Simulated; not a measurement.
Program: an electronic-structure code.

input.yaml

```yaml
crystal:
  periodic: [false, false, false]
  atoms:
    - { symbol: B, position_ang: [-1.070707, 0.601806, -1.364705] }
    - { symbol: Si, position_ang: [0.580172, 0.534133, -0.175428] }
    - { symbol: Si, position_ang: [0.096533, -0.933231, 1.625317] }
    - { symbol: H, position_ang: [-1.213373, -0.165654, -2.276097] }
    - { symbol: H, position_ang: [-1.958671, 1.377281, -1.141915] }
    - { symbol: H, position_ang: [0.899891, 1.856844, 0.421227] }
    - { symbol: H, position_ang: [1.785138, 0.054994, -0.903838] }
    - { symbol: H, position_ang: [-0.306147, -2.294309, 1.188977] }
    - { symbol: H, position_ang: [1.187163, -1.031863, 2.626451] }
magnetization:
  spin_polarized: true
  initial_magnetization: 1
basis:
  gaussian: { orbitals: def2-SVP }
hamiltonian:
  xc: hf
neb:
  order_check: false
  images: 7
  f_tol: 0.05
  max_iterations: 8
  initial_path: linear
  final_atoms:
    - { symbol: B, position_ang: [-0.88902052, 0.85038738, -1.74149622] }
    - { symbol: Si, position_ang: [0.39926794, -0.23360695, -0.72736181] }
    - { symbol: Si, position_ang: [0.4080178, -0.4581357, 1.61716317] }
    - { symbol: H, position_ang: [-0.84561041, 0.89685068, -2.93813991] }
    - { symbol: H, position_ang: [-1.72710598, 1.48072458, -1.15995785] }
    - { symbol: H, position_ang: [-0.62453749, 0.44022137, 2.18863058] }
    - { symbol: H, position_ang: [1.43708428, -1.02737424, -1.42559083] }
    - { symbol: H, position_ang: [0.10748798, -1.85652217, 2.01319201] }
    - { symbol: H, position_ang: [1.7344154, -0.09254395, 2.17354986] }
  relax_end_points: true
```

Launched with:

```bash
$ dft run input.yaml --threads 2 --pin off --max-ram 3072MiB --backend cpu --events-out ev --progress --plain --runs-dir out
```

**Question.** Does this input run?

**Answer.** The input was rejected before any iteration.

```
Error: invalid value for `basis.gaussian`: such a run doesn't read neb.relax_end_points; remove what it names
```

Cost: the run behind this (9 atoms in its input) lasted 0.02 s of wall time on 2 threads of Arm Neoverse V1. The host was shared with other jobs. The program was a development build.
